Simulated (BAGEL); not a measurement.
**doublet [C3H4]+: levels of theory compared**

We compute a comparison of 3 runs (UHF/STO-3G, ROHF/6-31G*, ROHF/aug-cc-pVDZ) of doublet [C3H4]+. 

The results are computed with BAGEL 1.2.2.

## 1. Starting point

[C3H4]+: 7 atoms, total charge +1, spin state doublet. SMILES of the parent species: `C1=CC1`. The shape is that of a PBE0-D4/def2-TZVP optimisation. That shape belongs to the parent species and isn't relaxed for this state.

Bond lengths: C1–C2 1.287 Å, C1–C3 1.498 Å, C2–C3 1.498 Å, C1–H4 1.076 Å, C2–H5 1.076 Å, C3–H6 1.091 Å, C3–H7 1.091 Å. Some angles: C1–C2–C3 64.6°, C2–C1–C3 64.6°, C1–C3–C2 50.9°, C1–C2–H5 149.8°, C3–C2–H5 145.6°, C2–C1–H4 149.8°, C3–C1–H4 145.6°, C1–C3–H6 119.6°, C1–C3–H7 119.6°, C2–C3–H6 119.6°.

## 2. A single-point energy at UHF/STO-3G (density fitting with cc-pvqz-jkfit) (run 1)

job.json

```json
{ "bagel" : [

{
  "title" : "molecule",
  "basis" : "sto-3g",
  "df_basis" : "cc-pvqz-jkfit",
  "angstrom" : true,
  "geometry" : [
    { "atom" : "C", "xyz" : [      -0.752090,      -0.248530,      -0.376670 ] },
    { "atom" : "C", "xyz" : [       0.214970,       0.558440,      -0.641260 ] },
    { "atom" : "C", "xyz" : [       0.341100,      -0.196810,       0.646440 ] },
    { "atom" : "H", "xyz" : [      -1.695090,      -0.691520,      -0.647080 ] },
    { "atom" : "H", "xyz" : [       0.670660,       1.282600,      -1.294370 ] },
    { "atom" : "H", "xyz" : [       0.170440,       0.318020,       1.592540 ] },
    { "atom" : "H", "xyz" : [       1.050010,      -1.022200,       0.720390 ] }
  ]
},

{ "title" : "uhf", "charge" : 1, "nopen" : 1 },

{ "title" : "print", "file" : "orbitals.molden", "orbitals" : true }

]}
```

Started as:

```bash
$ BAGEL_NUM_THREADS=1 BAGEL job.json > job.out
```

Standard output:

```text
* using 1 threads per process

  ===============================================================
  ===============================================================

  *** Geometry ***

  { "atom" : "C", "xyz" : [     -1.421244,     -0.469654,     -0.711803 ] },
  { "atom" : "C", "xyz" : [      0.406234,      1.055299,     -1.211806 ] },
  { "atom" : "C", "xyz" : [      0.644586,     -0.371917,      1.221595 ] },
  { "atom" : "H", "xyz" : [     -3.203256,     -1.306783,     -1.222804 ] },
  { "atom" : "H", "xyz" : [      1.267364,      2.423763,     -2.446005 ] },
  { "atom" : "H", "xyz" : [      0.322085,      0.600971,      3.009464 ] },
  { "atom" : "H", "xyz" : [      1.984231,     -1.931678,      1.361340 ] },

  Number of auxiliary basis functions:      522

  Since a DF basis is specified, we compute 2- and 3-index integrals:
    o Being stored without compression. Storage requirement is 0.002 GB

  Number of basis functions:       19
  Number of electrons      :       22

    * METHOD: MOLECULE                             0.19

  *** Open-shell HF ***

  === Nuclear Repulsion ===
    64.1124937117

      * DIIS with orbital gradients will be used.

  === UHF iteration (sto-3g) ===
      0       -114.07274294          0.03423812           0.01
      1       -114.11996461          0.00752542           0.01
      2       -114.12297902          0.00304449           0.01
      3       -114.12366134          0.00144835           0.01
      4       -114.12390035          0.00055398           0.01
      5       -114.12398205          0.00004923           0.01
      6       -114.12399067          0.00000947           0.01
      7       -114.12399475          0.00000380           0.01
      8       -114.12399661          0.00000202           0.01
      9       -114.12399741          0.00000135           0.01
     10       -114.12399775          0.00000055           0.01
     11       -114.12399778          0.00000009           0.01
     12       -114.12399778          0.00000003           0.01
     13       -114.12399778          0.00000002           0.01
     14       -114.12399778          0.00000002           0.01
     15       -114.12399778          0.00000001           0.01
    * SCF iteration converged.

    * S^2 (UHF) is 0.7596

    * Permanent dipole moment:
           (    0.168613,    -0.097287,     0.319553) a.u.

    * METHOD: UHF                                  0.20

    * METHOD: PRINT                                0.00

  ===============================================================
```

Wall time 0.52 s (1 thread of Arm Neoverse V1, shared host).

## 3. The energy at ROHF/6-31G(d) (density fitting with cc-pvqz-jkfit, spherical functions) (run 2)

hf.json

```json
{ "bagel": [

{
  "title": "molecule",
  "basis": "6-31gs.json",
  "df_basis": "cc-pvqz-jkfit",
  "angstrom": true,
  "geometry": [
    { "atom": "C", "xyz": [      -0.752090,      -0.248530,      -0.376670 ] },
    { "atom": "C", "xyz": [       0.214970,       0.558440,      -0.641260 ] },
    { "atom": "C", "xyz": [       0.341100,      -0.196810,       0.646440 ] },
    { "atom": "H", "xyz": [      -1.695090,      -0.691520,      -0.647080 ] },
    { "atom": "H", "xyz": [       0.670660,       1.282600,      -1.294370 ] },
    { "atom": "H", "xyz": [       0.170440,       0.318020,       1.592540 ] },
    { "atom": "H", "xyz": [       1.050010,      -1.022200,       0.720390 ] }
  ]
},

{
  "title": "rohf",
  "charge": 1,
  "nopen": 1
},

{
  "title": "print",
  "file": "orbitals.molden",
  "orbitals": true
}

]}
```

The basis set 6-31G* is read from a file made from the Basis Set Exchange's data (not shown).

Started as:

```bash
$ BAGEL_NUM_THREADS=1 BAGEL hf.json > hf.out
```

Standard output:

```text
* using 1 threads per process

  ===============================================================
  ===============================================================

  *** Geometry ***

  { "atom" : "C", "xyz" : [     -1.421244,     -0.469654,     -0.711803 ] },
  { "atom" : "C", "xyz" : [      0.406234,      1.055299,     -1.211806 ] },
  { "atom" : "C", "xyz" : [      0.644586,     -0.371917,      1.221595 ] },
  { "atom" : "H", "xyz" : [     -3.203256,     -1.306783,     -1.222804 ] },
  { "atom" : "H", "xyz" : [      1.267364,      2.423763,     -2.446005 ] },
  { "atom" : "H", "xyz" : [      0.322085,      0.600971,      3.009464 ] },
  { "atom" : "H", "xyz" : [      1.984231,     -1.931678,      1.361340 ] },

  Number of auxiliary basis functions:      522

  Since a DF basis is specified, we compute 2- and 3-index integrals:
    o Being stored without compression. Storage requirement is 0.010 GB

  Number of basis functions:       50
  Number of electrons      :       22

    * METHOD: MOLECULE                             0.21

  *** Open-shell HF ***

  === Nuclear Repulsion ===
    64.1124937117

      * DIIS with orbital gradients will be used.

  === ROHF iteration (6-31gs.json) ===
      0       -115.44265603          0.03124035           0.04
      1       -115.49809673          0.00876780           0.04
      2       -115.50461936          0.00401701           0.04
      3       -115.50679250          0.00228460           0.04
      4       -115.50759911          0.00104830           0.04
      5       -115.50786568          0.00008820           0.04
      6       -115.50793811          0.00002507           0.04
      7       -115.50793878          0.00000933           0.04
      8       -115.50793876          0.00000199           0.04
      9       -115.50793876          0.00000064           0.04
     10       -115.50793887          0.00000021           0.04
     11       -115.50793886          0.00000007           0.04
     12       -115.50793887          0.00000005           0.04
     13       -115.50793887          0.00000003           0.04
     14       -115.50793887          0.00000001           0.04
     15       -115.50793887          0.00000000           0.04
    * SCF iteration converged.

    * S^2 (ROHF) is 0.7500

    * Permanent dipole moment:
           (    0.172767,    -0.099685,     0.327424) a.u.

    * METHOD: ROHF                                 0.73

    * METHOD: PRINT                                0.01

  ===============================================================
```

Run time: 1.1 s. Hardware: 1 thread of Arm Neoverse V1, shared host.

## 4. The energy at ROHF/aug-cc-pVDZ (density fitting with cc-pvqz-jkfit) (run 3)

job.json

```json
{ "bagel" : [

{
  "title" : "molecule",
  "basis" : "aug-cc-pvdz.json",
  "df_basis" : "cc-pvqz-jkfit",
  "angstrom" : "true",
  "geometry" : [
    { "atom" : "C", "xyz" : [   -0.752090,   -0.248530,   -0.376670 ] },
    { "atom" : "C", "xyz" : [    0.214970,    0.558440,   -0.641260 ] },
    { "atom" : "C", "xyz" : [    0.341100,   -0.196810,    0.646440 ] },
    { "atom" : "H", "xyz" : [   -1.695090,   -0.691520,   -0.647080 ] },
    { "atom" : "H", "xyz" : [    0.670660,    1.282600,   -1.294370 ] },
    { "atom" : "H", "xyz" : [    0.170440,    0.318020,    1.592540 ] },
    { "atom" : "H", "xyz" : [    1.050010,   -1.022200,    0.720390 ] }
  ]
},
{
  "title" : "rohf",
  "charge" : 1,
  "nopen" : 1
},
{
  "title" : "print",
  "file" : "orbitals.molden",
  "orbitals" : "true"
}

]}
```

The basis set aug-cc-pVDZ is read from a file made from the Basis Set Exchange's data (not shown).

Started as:

```bash
$ BAGEL_NUM_THREADS=1 BAGEL job.json > job.out
```

Standard output:

```text
* using 1 threads per process

  ===============================================================
  ===============================================================

  *** Geometry ***

  { "atom" : "C", "xyz" : [     -1.421244,     -0.469654,     -0.711803 ] },
  { "atom" : "C", "xyz" : [      0.406234,      1.055299,     -1.211806 ] },
  { "atom" : "C", "xyz" : [      0.644586,     -0.371917,      1.221595 ] },
  { "atom" : "H", "xyz" : [     -3.203256,     -1.306783,     -1.222804 ] },
  { "atom" : "H", "xyz" : [      1.267364,      2.423763,     -2.446005 ] },
  { "atom" : "H", "xyz" : [      0.322085,      0.600971,      3.009464 ] },
  { "atom" : "H", "xyz" : [      1.984231,     -1.931678,      1.361340 ] },

  Number of auxiliary basis functions:      522

  Since a DF basis is specified, we compute 2- and 3-index integrals:
    o Being stored without compression. Storage requirement is 0.046 GB

  Number of basis functions:      105
  Number of electrons      :       22

    * METHOD: MOLECULE                             0.29

  *** Open-shell HF ***

  === Nuclear Repulsion ===
    64.1124937117

      * DIIS with orbital gradients will be used.

  === ROHF iteration (aug-cc-pvdz.json) ===
      0       -115.39540960          0.02676737           0.11
      1       -115.49961142          0.01276920           0.11
      2       -115.51435814          0.00449311           0.11
      3       -115.51777782          0.00207515           0.11
      4       -115.51950162          0.00091286           0.12
      5       -115.51996995          0.00035499           0.11
      6       -115.52005759          0.00004020           0.11
      7       -115.52008292          0.00001079           0.11
      8       -115.52008371          0.00000239           0.11
      9       -115.52008395          0.00000068           0.11
     10       -115.52008417          0.00000019           0.11
     11       -115.52008417          0.00000008           0.11
     12       -115.52008417          0.00000004           0.11
     13       -115.52008418          0.00000002           0.11
     14       -115.52008418          0.00000002           0.11
     15       -115.52008418          0.00000001           0.11
    * SCF iteration converged.

    * S^2 (ROHF) is 0.7500

    * Permanent dipole moment:
           (    0.168435,    -0.097185,     0.319213) a.u.

    * METHOD: ROHF                                 1.90

    * METHOD: PRINT                                0.03

  ===============================================================
```

Wall time 2.4 s (1 thread of Arm Neoverse V1, shared host).

## 5. The series

```
run                                                                  level  energy (Eh)   ⟨S²⟩  wall time
  1                        UHF/STO-3G (density fitting with cc-pvqz-jkfit)  -114.123998  0.760     0.52 s
  2  ROHF/6-31G* (density fitting with cc-pvqz-jkfit, spherical functions)  -115.507939  0.750      1.1 s
  3                  ROHF/aug-cc-pVDZ (density fitting with cc-pvqz-jkfit)  -115.520084  0.750      2.4 s
```

## 6. Results

| quantity | value |
| --- | --- |
| run 3: total energy | -115.52008 Eh |
| run 3: ⟨S²⟩ | 0.750 |

In run 1 the basis is minimal, so the values are rough. All runs together took 4 s, the longest 2.4 s.
